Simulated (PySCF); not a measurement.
# AlH3Cl− (SMILES [H][Al-]([H])([H])[Cl]): PBE0/STO-3G

What is the energy change on altering one bond length of AlH3Cl− at PBE0/STO-3G? Input form: a Python script.

Program for the calculation: PySCF 2.14.0.

11 further runs of the same task are left out: 2 that didn't finish, 9 set aside as unsound or not needed.

### 1 Starting point

AlH3Cl−: 5 atoms, total charge -1, spin state singlet. SMILES: `[H][Al-]([H])([H])[Cl]`. The shape comes from GFN2-xTB, which is rough for such elements, and wasn't checked as a minimum.

Bond lengths: Al1–Cl2 2.096 Å, Al1–H3 1.609 Å, Al1–H4 1.608 Å, Al1–H5 1.609 Å. Angles: Cl2–Al1–H3 107.0°, Cl2–Al1–H4 107.2°, Cl2–Al1–H5 107.4°, H3–Al1–H4 111.6°, H3–Al1–H5 111.7°, H4–Al1–H5 111.8°.

### 2 The energy at PBE0/STO-3G

Input file input.py:

```python
from pyscf import gto, dft

mol = gto.M(
    atom='''
Al  -0.002450   0.000420  -0.134210
Cl   0.013850  -0.018360   1.961810
H    1.532100   0.011680  -0.616990
H   -0.775390   1.334390  -0.590440
H   -0.768110  -1.328130  -0.620160
''',
    basis='sto-3g',
    spin=0,
    charge=-1,
    verbose=3,
    max_memory=1860,
)

mf = dft.RKS(mol)
mf.xc = 'pbe0'
mf.grids.level = 5
mf.conv_tol = 1e-10
mf.kernel()
if not mf.converged:
    mf = mf.newton().run(mf.mo_coeff, mf.mo_occ)

e_tot = mf.e_tot
print(f'total energy: {e_tot:.8f} hartree')
```

Command:

```bash
$ OMP_NUM_THREADS=1 python input.py
```

The log of the run:

```text
converged SCF energy = -696.233641786733
total energy: -696.23364179 hartree
```

It took 4.5 s on 1 thread of Intel Xeon Platinum 8259CL at 2.50GHz (Skylake/Cascade Lake), shared host; peak memory 0.21 GiB.

### 3 The distorted shape

Input file job.py:

```python
from pyscf import gto, dft

mol = gto.M(
    atom='''
Al      -0.005710       0.004176      -0.553413
Cl       0.013850      -0.018360       1.961810
H        1.528840       0.015436      -1.036193
H       -0.778650       1.338146      -1.009643
H       -0.771370      -1.324374      -1.039363
''',
    basis='sto-3g',
    charge=-1,
    max_memory=1860,
    verbose=3,
    spin=0,
)

mf = dft.RKS(mol)
mf.xc = 'pbe0'
mf.grids.level = 5
mf.conv_tol = 1e-10
mf.kernel()
if not mf.converged:
    mf = mf.newton().run(mf.mo_coeff, mf.mo_occ)

etot = mf.e_tot
print('E(%s) = %.9f' % ('PBE0', etot))
```

Command:

```bash
$ OMP_NUM_THREADS=1 python job.py
```

The log of the run:

```text
converged SCF energy = -696.216684221612
E(PBE0) = -696.216684222
```

Wall time 3.6 s (1 thread of Intel Xeon Platinum 8259CL at 2.50GHz (Skylake/Cascade Lake), shared host); peak memory 0.21 GiB.

### 4 Outcome

Level: PBE0/STO-3G.

| quantity | value |
| --- | --- |
| first shape: total energy | -696.23364 Eh |
| first shape: HOMO energy | 1.42 eV |
| first shape: LUMO energy | 15.36 eV |
| first shape: HOMO–LUMO gap (to an unbound level, set by the basis) | 13.93 eV |
| distorted shape: total energy | -696.21668 Eh |
| distorted shape: HOMO energy | 1.43 eV |
| distorted shape: LUMO energy | 11.70 eV |
| distorted shape: HOMO–LUMO gap (to an unbound level, set by the basis) | 10.27 eV |
| energy change with the Al1–Cl2 bond stretched from 2.096 to 2.515 Å | 0.461 eV |

With the Al1–Cl2 bond stretched from 2.096 to 2.515 Å the energy rises by 0.46 eV (10.6 kcal/mol). The first shape isn't relaxed at this level, so the change isn't measured from a minimum. The minimal basis adds a large error of its own. Mulliken charges (first shape) run from -0.63 on Cl2 to +0.64 on Al1; they depend strongly on the basis. The HOMO (first shape) lies at positive energy, 1.42 eV; only total energies tell whether the electron is bound. The HOMO (distorted shape) lies at positive energy, 1.43 eV; only total energies tell whether the electron is bound.
